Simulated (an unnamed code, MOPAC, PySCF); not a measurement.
Dimer: HCl (SMILES Cl) (first 2 atoms) with HCl (SMILES Cl); geometry from B3LYP-D3(BJ)/def2-TZVP, rigid monomers moved along the line of their centres of mass till Cl1···H4 is 2.86 Å.
(charge 0, multiplicity 1):
| atom | x (Å) | y (Å) | z (Å) |
|---|---|---|---|
| Cl | -0.1630 | 0.3794 | -0.1016 |
| H | 0.9635 | -0.2287 | -0.1961 |
| Cl | 0.4289 | 0.1149 | 3.9692 |
| H | 0.0559 | 0.3002 | 2.7503 |

Interaction energies are E(AB) − E(A) − E(B) at the monomers' geometry in the complex; basis-set methods are counterpoise corrected. Rows marked so take none.

Cores are frozen in the correlated methods. CBS(a, b) extrapolates the correlation energy as X⁻³ and adds the Hartree–Fock energy of set b. Rows in 3-21G, 6-31G*, STO-3G carry no dispersion term and start afresh at each structure (6-31G* with six Cartesian d functions). MP2/6-31G* freezes PySCF's default core. The state that PM3, PM7 reach isn't checked; PM7 holds dispersion and hydrogen-bond terms.

The values were computed with the unnamed code (Gaussian orbitals); MOPAC for PM3, PM7 (differences of heats of formation); PySCF for 3-21G rows, 6-31G* rows, STO-3G rows, the dispersion terms. Each number belongs to the level named beside it.

Other levels give for the interaction energy: PBE/def2-TZVPPD -1.59; B3LYP/def2-TZVPPD -1.09; B3LYP-D3(BJ)/def2-TZVPPD -1.86; wB97M-V/def2-TZVPPD -1.62; MP2/CBS(aug-cc-pV(T+d)Z, aug-cc-pV(Q+d)Z) + ΔCCSD(T)/aug-cc-pV(T+d)Z -1.72 kcal/mol.

What do these common cheap choices give for the same quantity: PM3, PM7, HF/STO-3G (no counterpoise), HF/3-21G (no counterpoise), HF/6-31G*, BP86/6-31G* (no counterpoise), B3LYP/6-31G* (no counterpoise), MP2/6-31G* (no counterpoise)?

PM3 -0.96; PM7 -1.31; HF/STO-3G (no counterpoise) -1.09; HF/3-21G (no counterpoise) -1.59; HF/6-31G* -0.87; BP86/6-31G* (no counterpoise) -1.32; B3LYP/6-31G* (no counterpoise) -1.51; MP2/6-31G* (no counterpoise) -1.63 kcal/mol. They span -1.63 to -0.87 kcal/mol.

The unnamed code is an electronic-structure program.
